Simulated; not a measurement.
Nudged elastic band run: CH4BO

input.yaml

```yaml
crystal:
  periodic: [false, false, false]
  atoms:
    - { symbol: B, position_ang: [-1.355039, -0.278011, -0.399418] }
    - { symbol: C, position_ang: [0.11314, 0.075795, 0.030356] }
    - { symbol: O, position_ang: [0.935556, -1.116649, 0.327366] }
    - { symbol: H, position_ang: [-2.154321, 0.545606, -0.668123] }
    - { symbol: H, position_ang: [0.568674, 0.69533, -0.784555] }
    - { symbol: H, position_ang: [0.055532, 0.763838, 0.912842] }
    - { symbol: H, position_ang: [1.836468, -0.685909, 0.581522] }
magnetization:
  spin_polarized: true
  initial_magnetization: 1
basis:
  gaussian: { orbitals: STO-3G }
hamiltonian:
  xc: b3lyp
  dispersion: d4
neb:
  order_check: false
  images: 5
  f_tol: 0.03
  max_iterations: 60
  final_atoms:
    - { symbol: B, position_ang: [-1.07775051, 0.33229479, 0.14831629] }
    - { symbol: C, position_ang: [0.30934058, -0.03737832, -0.27124695] }
    - { symbol: O, position_ang: [1.19941354, -0.57923201, 0.65922374] }
    - { symbol: H, position_ang: [-1.80790412, 0.78458387, -0.64548211] }
    - { symbol: H, position_ang: [0.72484206, 0.07906791, -1.29132578] }
    - { symbol: H, position_ang: [-1.42257508, 0.16994658, 1.25422423] }
    - { symbol: H, position_ang: [2.07464352, -0.74928281, 0.14628058] }
  initial_path:
    images:
      - { positions_ang: [[-1.355039, -0.278011, -0.399418], [0.11314, 0.075795, 0.030356], [0.935556, -1.116649, 0.327366], [-2.154321, 0.545606, -0.668123], [0.568674, 0.69533, -0.784555], [0.055532, 0.763838, 0.912842], [1.836468, -0.685909, 0.581522]] }
      - { positions_ang: [[-1.32878682, -0.18941361, -0.31991725], [0.1623725, 0.11880476, -0.0199766], [0.96343343, -1.01910821, 0.38977718], [-2.1132466, 0.60689445, -0.65877659], [0.58663876, 0.57373079, -0.90893307], [-0.14621951, 0.56490278, 0.96891246], [1.87581824, -0.65581095, 0.54890387]] }
      - { positions_ang: [[-1.30253464, -0.10081623, -0.24041651], [0.211605, 0.16181452, -0.0703092], [0.99131086, -0.92156743, 0.45218836], [-2.07217219, 0.66818291, -0.64943017], [0.60460351, 0.45213158, -1.03331114], [-0.34797102, 0.36596755, 1.02498292], [1.91516848, -0.6257129, 0.51628575]] }
      - { positions_ang: [[-1.27628246, -0.01221884, -0.16091576], [0.2608375, 0.20482428, -0.1206418], [1.01918829, -0.82402664, 0.51459954], [-2.03109779, 0.72947136, -0.64008376], [0.62256827, 0.33053237, -1.15768921], [-0.54972253, 0.16703233, 1.08105337], [1.95451873, -0.59561485, 0.48366762]] }
      - { positions_ang: [[-1.21010515, 0.10261904, -0.05783841], [0.27700519, 0.12409008, -0.17084352], [1.07926337, -0.74242843, 0.56280761], [-1.9566999, 0.74784219, -0.64188321], [0.65665953, 0.24671088, -1.20223473], [-0.84067338, 0.16800374, 1.13877699], [1.99456032, -0.6468375, 0.37120527]] }
      - { positions_ang: [[-1.14392783, 0.21745691, 0.04523894], [0.29317289, 0.04335588, -0.22104524], [1.13933846, -0.66083022, 0.61101568], [-1.88230201, 0.76621303, -0.64368266], [0.6907508, 0.1628894, -1.24678025], [-1.13162423, 0.16897516, 1.19650061], [2.03460192, -0.69806016, 0.25874292]] }
      - { positions_ang: [[-1.07775051, 0.33229479, 0.14831629], [0.30934058, -0.03737832, -0.27124695], [1.19941354, -0.57923201, 0.65922374], [-1.80790412, 0.78458387, -0.64548211], [0.72484206, 0.07906791, -1.29132578], [-1.42257508, 0.16994658, 1.25422423], [2.07464352, -0.74928281, 0.14628058]] }
```

Launched with:

```bash
$ dft run input.yaml --threads 1 --pin off --max-ram 2048MiB --backend cpu --events-out ev --progress --plain --runs-dir out
```

Output, in part (warnings, iteration lines, the closing report on the highest movable image, with atoms numbered from 0):

```
NEB end point (image 0): max|allowed force component| = 1.227e-2 eV/Å (the criterion of neb.relax_end_points is 1.000e-2)
NEB end point (image 6): max|allowed force component| = 5.811e-3 eV/Å (the criterion of neb.relax_end_points is 1.000e-2)
NEB iter   1: max|band force component| = 6.775e0 eV/Å  barrier→ = 3.1383 eV  barrier← = 5.3084 eV  Δτ_max = 0.1954 Å  (185 SCF iters)
NEB iter   2: max|band force component| = 3.694e0 eV/Å  barrier→ = 1.1698 eV  barrier← = 3.3399 eV  Δτ_max = 0.1869 Å  (153 SCF iters)
NEB iter   3: max|band force component| = 1.908e0 eV/Å  barrier→ = 0.7765 eV  barrier← = 2.9466 eV  Δτ_max = 0.0668 Å  (143 SCF iters)
NEB iter   4: max|band force component| = 1.162e0 eV/Å  barrier→ = 0.7599 eV  barrier← = 2.9300 eV  Δτ_max = 0.0505 Å  (137 SCF iters)
NEB iter   5: max|band force component| = 5.996e-1 eV/Å  barrier→ = 0.7121 eV  barrier← = 2.8822 eV  Δτ_max = 0.0543 Å  (138 SCF iters)
NEB iter   6: max|band force component| = 2.687e-1 eV/Å  barrier→ = 0.6948 eV  barrier← = 2.8649 eV  CI = image 2  Δτ_max = 0.0256 Å  (139 SCF iters)
NEB iter   7: max|band force component| = 2.364e-1 eV/Å  barrier→ = 0.6907 eV  barrier← = 2.8608 eV  CI = image 2  Δτ_max = 0.0150 Å  (141 SCF iters)
NEB iter   8: max|band force component| = 1.305e-1 eV/Å  barrier→ = 0.6902 eV  barrier← = 2.8603 eV  CI = image 2  Δτ_max = 0.0061 Å  (124 SCF iters)
NEB iter   9: max|band force component| = 2.509e-2 eV/Å  barrier→ = 0.6900 eV  barrier← = 2.8601 eV  CI = image 2  Δτ_max = 0.0000 Å  (236 SCF iters)
Total energy: -3771.07293207 eV, -138.5843741286 hartree
Atom 0 at    -1.315563    -0.103734    -0.025385 Å, force    -0.002799    -0.001420     0.009358 eV/Å
Atom 1 at     0.165485    -0.117782    -0.183409 Å, force     0.009198    -0.002487    -0.014430 eV/Å
Atom 2 at     1.016036    -1.047545     0.441941 Å, force    -0.024441    -0.008061    -0.000627 eV/Å
Atom 3 at    -1.992156     0.613370    -0.652184 Å, force     0.000918    -0.001535    -0.001680 eV/Å
Atom 4 at     0.705038     0.638891    -0.804741 Å, force     0.002267    -0.000250     0.004989 eV/Å
Atom 5 at    -0.528191     0.636039     0.818154 Å, force    -0.001538     0.002936     0.002277 eV/Å
Atom 6 at     1.949362    -0.619238     0.405613 Å, force     0.016395     0.010816     0.000112 eV/Å
Dipole moment:     0.604821     0.217333     0.025901 e Å
```

The run converged. Neighbouring images differ by up to 1.2 eV, so the band resolves the path poorly. A vibrational analysis at the climbing image gives one clearly imaginary mode, 922i cm⁻¹: a first-order saddle point. Limits of this set-up: minimal basis.

Final band (atoms are numbered from 1 in the order of the input):

```json
{"image": "0", "path coordinate (Å)": "0.00", "energy (kJ/mol)": "0.0", "C2–H6 (Å)": "1.12", "B1–H6 (Å)": "2.19"}
{"image": "1", "path coordinate (Å)": "0.45", "energy (kJ/mol)": "23.7", "C2–H6 (Å)": "1.16", "B1–H6 (Å)": "1.81"}
{"image": "2", "path coordinate (Å)": "0.90", "energy (kJ/mol)": "66.6", "C2–H6 (Å)": "1.43", "B1–H6 (Å)": "1.37"}
{"image": "3", "path coordinate (Å)": "1.35", "energy (kJ/mol)": "-21.6", "C2–H6 (Å)": "1.85", "B1–H6 (Å)": "1.18"}
{"image": "4", "path coordinate (Å)": "1.81", "energy (kJ/mol)": "-139.8", "C2–H6 (Å)": "2.14", "B1–H6 (Å)": "1.16"}
{"image": "5", "path coordinate (Å)": "2.26", "energy (kJ/mol)": "-193.5", "C2–H6 (Å)": "2.26", "B1–H6 (Å)": "1.17"}
{"image": "6", "path coordinate (Å)": "2.72", "energy (kJ/mol)": "-209.4", "C2–H6 (Å)": "2.32", "B1–H6 (Å)": "1.17"}
```

The run took 27 s on 1 thread of Intel(R) Xeon(R) 6975P-C (Granite Rapids) (shared host), peak memory 0.11 GiB.
